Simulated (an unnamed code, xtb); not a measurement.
PBE against CCSD(T) for CH3O, multiplicity 2. Each level is taken at its own relaxed geometries (xtb for GFN1-xTB, GFN2-xTB; the unnamed code for the rest; where no basis is named, def2-TZVP; correlated levels with the program's default frozen cores; DFT functionals carry a dispersion term only where D3 is named; B3LYP without a tag has the VWN-RPA local term).

The structure compared is the lowest at CCSD(T) among those that both levels reach and that pass the checks made (modes over 15 cm⁻¹, clear bonding, no singlet with degenerate open orbitals and, where defined, T1 under 0.022 for singlets or 0.03 for open shells and <S²> within 0.1 of the pure value). Its geometry at CCSD(T):

```xyz
5

C     -0.4383     0.0225     0.1342
O      0.7784    -0.5701    -0.0772
H     -1.2736    -0.6419    -0.0377
H     -0.5325     1.0897    -0.0375
H      1.4658     0.0998     0.0182
```
Charge 0, spin multiplicity 2.

```tsv
quantity	GFN1-xTB	GFN2-xTB	B3LYP/6-31G*	LDA/6-31G*	PBE	MP2	CCSD(T)
mean C–H bond (Å)	1.083	1.072	1.086	1.097	[?]	1.079	1.083
mean O–C bond (Å)	1.368	1.365	1.370	1.357	[?]	1.365	1.370
mean O–H bond (Å)	0.966	0.963	0.969	0.978	[?]	0.964	0.965
highest mode (cm⁻¹)	3640	3552	3761	3671	[?]	3840	3818
harmonic zero-point energy (kcal/mol)	22.64	22.30	23.54	22.89	[?]	23.78	23.49
```

Task: Estimate the withheld PBE values from the levels shown.

Result: 
- mean C–H bond (Å), PBE: 1.089
- mean O–C bond (Å), PBE: 1.371
- mean O–H bond (Å), PBE: 0.972
- highest mode (cm⁻¹), PBE: 3705
- harmonic zero-point energy (kcal/mol), PBE: 22.69

PBE − CCSD(T): mean C–H bond (Å) +0.006; mean O–C bond (Å) +0.001; mean O–H bond (Å) +0.008; highest mode (cm⁻¹) -113; harmonic zero-point energy (kcal/mol) -0.81.

The ab initio and DFT runs are unrestricted. Only some starts were tried; other isomers or loose complexes may lie lower. Modes are matched by rank, not by symmetry. 

CCSD(T) is a level with limits of its own, so these are differences from it and not errors. Differences are taken before rounding.
Like structures have the same bonds, angles within 12° and torsions within 30°; open shells and d-metal species must also agree within 0.045 Å and 12 % in the top mode, and such a diatomic may not be both longer by over 0.015 Å and stiffer by over 3 % at one level, to screen out the grossest mismatches of electronic state.
GFN1-xTB, GFN2-xTB: This xTB method has no spin polarisation; the multiplicity only sets the occupations.
Bonds are judged by distance (1.2 times the sum of covalent radii, 1.32 for bridging hydrogen, 1.5 where pieces are held stiffly; atoms across a flat four-ring of two O, N, S or halogen bridges, and doubly bridged s-block atoms, are not joined).
